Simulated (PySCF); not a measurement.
A mixed set of molecules.

All values: PBE0/def2-SVPD (PySCF) at GFN2-xTB geometries, gas phase, one conformer each. Core orbitals are frozen in the response; Δα² is half the sum of the squared differences of the principal polarisabilities. Dipoles and anisotropies that the point group forbids are given as zero.

(1) Rank by polarisability anisotropy Δα, highest first.
A. `[N:1]#[C:2][Si@H:3]1[NH:4][CH2:5][CH2:6][NH:7][SiH2:8]1` with C2–Si3–N4–C5 160°, Si3–N4–C5–C6 -64°, N4–C5–C6–N7 73°, C5–C6–N7–Si8 -66°
B. `[O:1]=[C:2]([OH:3])[C:4]#[C:5][SiH2:6][CH2:7][SiH3:8]` with O1–C2–O3–H 0°, C5–Si6–C7–Si8 180°
C. `[O:1]=[C:2]1[O:3][CH2:4][Si@H:5]1[SiH:6]1[CH2:7][CH2:8]1` with C4–Si5–Si6–C7 -96°
D. `[CH:1]#[C:2][Si:3]([OH:4])([OH:5])[SiH2:6][CH:7]=[CH2:8]` with C2–Si3–O4–H -61°, C2–Si3–O5–H -73°, C2–Si3–Si6–C7 -147°, Si3–Si6–C7–C8 11°
E. `[CH3:1][NH:2][P:3]([CH3:4])[C:5]([CH3:6])=[O:7]` with C1–N2–P3–C4 -153°, N2–P3–C5–C6 179°
F. `[F:1][c:2]1[cH:3][s:4][cH:5][c:6]1[CH:7]([F:8])[F:9]` with C5–C6–C7–F8 59°

(2) Rank by mean static polarisability, lowest first.
A. `O=C1OC[Si@H]1[SiH]1CC1`
B. `CNP(C)C(C)=O`
C. `C#CC#C`
D. `N1[SiH2][Si@H](NCC1)C#N`
E. `Fc1cscc1C(F)F`
F. `C#C[Si](O)(O)[SiH2]C=C`

## Answers

(1) B (11.04 Å³), C (7.59 Å³), D (6.38 Å³), F (5.38 Å³), A (4.07 Å³), E (3.37 Å³).

(2) C (6.97 Å³), E (11.15 Å³), B (12.96 Å³), D (15.35 Å³), F (15.72 Å³), A (16.44 Å³).

All values together:

```tsv
SMILES	formula	μ (D)	HOMO (eV)	LUMO (eV)	α (Å³)	Δα (Å³)	electrons	α per electron (Å³)
O=C1OC[Si@H]1[SiH]1CC1	C4H8O2Si2	4.93	-7.26	-1.29	16.44	7.59	76	0.216
N#C[Si](N)(N)[SiH]1CC1	C3H9N3Si2	4.08	-7.06	-0.89	16.25	5.34	76	0.214
Fc1cscc1C(F)F	C5H3F3S	2.15	-7.51	-1.25	11.15	5.38	76	0.147
O=C(O)C#C[SiH2]C[SiH3]	C4H8O2Si2	1.31	-8.22	-1.77	16.73	11.04	76	0.220
N#C[Si@H]1NCCN[SiH2]1	C3H9N3Si2	5.10	-6.95	-0.96	15.35	4.07	76	0.202
C#CC#C	C4H2	0.00	-7.70	-0.86	6.97	8.35	26	0.268
N#C[C@@H]1C[Si@H]1[SiH](N)N	C3H9N3Si2	6.92	-7.18	-1.10	16.57	7.87	76	0.218
CNP(C)C(C)=O	C4H10NOP	1.56	-6.65	-0.94	12.96	3.37	64	0.203
C#C[Si](O)(O)[SiH2]C=C	C4H8O2Si2	1.12	-7.83	-0.72	15.72	6.38	76	0.207
```

Conformers: `[O:1]=[C:2]1[O:3][CH2:4][Si@H:5]1[SiH:6]1[CH2:7][CH2:8]1` with C4–Si5–Si6–C7 -96°; `[N:1]#[C:2][Si:3]([NH2:4])([NH2:5])[SiH:6]1[CH2:7][CH2:8]1` with C2–Si3–N4–H 78° and -64°, C2–Si3–N5–H 173° and -48°, C2–Si3–Si6–C7 -141°; `[F:1][c:2]1[cH:3][s:4][cH:5][c:6]1[CH:7]([F:8])[F:9]` with C5–C6–C7–F8 59°; `[O:1]=[C:2]([OH:3])[C:4]#[C:5][SiH2:6][CH2:7][SiH3:8]` with O1–C2–O3–H 0°, C5–Si6–C7–Si8 180°; `[N:1]#[C:2][Si@H:3]1[NH:4][CH2:5][CH2:6][NH:7][SiH2:8]1` with C2–Si3–N4–C5 160°, Si3–N4–C5–C6 -64°, N4–C5–C6–N7 73°, C5–C6–N7–Si8 -66°; `[N:1]#[C:2][C@@H:3]1[CH2:4][Si@H:5]1[SiH:6]([NH2:7])[NH2:8]` with C4–Si5–Si6–N7 -38°, Si5–Si6–N7–H -47° and 173°, Si5–Si6–N8–H 165° and -56°; `[CH3:1][NH:2][P:3]([CH3:4])[C:5]([CH3:6])=[O:7]` with C1–N2–P3–C4 -153°, N2–P3–C5–C6 179°; `[CH:1]#[C:2][Si:3]([OH:4])([OH:5])[SiH2:6][CH:7]=[CH2:8]` with C2–Si3–O4–H -61°, C2–Si3–O5–H -73°, C2–Si3–Si6–C7 -147°, Si3–Si6–C7–C8 11°.

**Question.** How closely does the mean polarisability follow the number of electrons in this set?

**Answer.** The correlation coefficient is 0.86; α per electron runs from 0.147 to 0.268 Å³.

Cost: 9 timed runs behind this (TDDFT PBE0/def2-SVPD; inputs of 6 to 17 atoms) needed 4.2 s to 2.4 min of wall time each (median 1.7 min), on one thread of various Arm Neoverse and Intel Xeon processors (where recorded). Some hosts were shared, so the times are rough.
